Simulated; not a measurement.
## Energy of Ru (space group No. 223) less that of hcp Ru, by level of theory

Ru (space group No. 223) is a hypothetical crystal of Ru in the β-W (A15) structure. No measured value is used here.

Put these levels in order of the energy of Ru (space group No. 223) less that of hcp Ru that they give for Ru, smallest first: PBE, PBE-D3(BJ), PBEsol.

PBE (393 meV/atom), PBE-D3(BJ) (413 meV/atom), PBEsol (422 meV/atom)

Each level is taken at its own relaxed cell. The program's density-functional and Hartree–Fock values are scalar-relativistic unless marked +SOC, with PAW data made under PBE.
